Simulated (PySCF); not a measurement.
HN2, SMILES N#[NH+], charge +1. Heavy atoms are numbered as in [N:1]#[NH+:2]. Hydrogens are named by the atom that carries them.

The structure is a stationary point at B3LYP-D3(BJ)/def2-TZVPD. The isomer is the one that the SMILES or the coordinates give; other isomers of the formula were not compared.

Calculation: PySCF with r2SCAN/def2-TZVPD.

ESP charges are fitted to the potential on shells at 1.4 to 2.0 van der Waals radii. Atomic charges (e), one atom of each kind:

```csv
atom,meta-Löwdin,ESP fit,IAO
N1,0.35,0.27,0.36
N2 (NH),0.23,0.24,0.18
H on N2,0.42,0.49,0.46
```
